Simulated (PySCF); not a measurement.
Simulated outer-valence photoelectron spectrum of 2-chlorothiophene (`Clc1cccs1`). Method: EOM-IP-CCSD/aug-cc-pVDZ in PySCF, restricted Hartree–Fock reference, 14 core orbitals frozen, non-relativistic, gas phase, PBE0-D3(BJ)/def2-SVP geometry.

Each root has a Gaussian of 0.5 eV full width with its one-hole share as area; cross sections and vibrations are left out, and the highest printed point is 100.

(ionisation energy (eV), intensity): (8.0, 0), (8.2, 2), (8.4, 15), (8.6, 40), (8.8, 43), (9.0, 22), (9.2, 22), (9.4, 43), (9.6, 41), (9.8, 16), (10.0, 3), (10.2, 0), (10.4, 0), (10.6, 0), (10.8, 0), (11.0, 4), (11.2, 19), (11.4, 44), (11.6, 44), (11.8, 36), (12.0, 56), (12.2, 74), (12.4, 60), (12.6, 26), (12.8, 5), (13.0, 1), (13.2, 2), (13.4, 16), (13.6, 60), (13.8, 100), (14.0, 90), (14.2, 61), (14.4, 29), (14.6, 7), (14.8, 1)

**Question.** Where are the maxima, and how many lines lie under the curve?

**Answer.** 5 maxima, at 8.7, 9.5, 11.5, 12.2 and 13.9 eV, from 8 lines. At this width some lines have no maximum of their own.

**Question.** List the lines with their holes.

**Answer.** 
```json
{"E (eV)": "8.72", "leading hole (HF orbital)": "HOMO", "area": "0.95", "Koopmans (eV)": "8.89"}
{"E (eV)": "9.49", "leading hole (HF orbital)": "HOMO-1", "area": "0.95", "Koopmans (eV)": "9.84"}
{"E (eV)": "11.48", "leading hole (HF orbital)": "HOMO-2", "area": "0.95", "Koopmans (eV)": "12.51"}
{"E (eV)": "12.08", "leading hole (HF orbital)": "HOMO-3", "area": "0.93", "Koopmans (eV)": "13.15"}
{"E (eV)": "12.36", "leading hole (HF orbital)": "HOMO-4", "area": "0.95", "Koopmans (eV)": "13.45"}
{"E (eV)": "13.79", "leading hole (HF orbital)": "HOMO-5", "area": "0.95", "Koopmans (eV)": "15.15"}
{"E (eV)": "13.81", "leading hole (HF orbital)": "HOMO-6", "area": "0.91", "Koopmans (eV)": "15.34"}
{"E (eV)": "14.18", "leading hole (HF orbital)": "HOMO-7", "area": "0.94", "Koopmans (eV)": "15.69"}
```

The widest gap, 1.99 eV, lies between 9.49 and 11.48 eV. Only orbitals with −ε under 21 eV, eight at most, were ionised, so the high end of the curve may lack lines.

Timing: the PySCF run behind this (9 atoms in its input) took 3.7 min of wall time on one thread (processor not recorded).
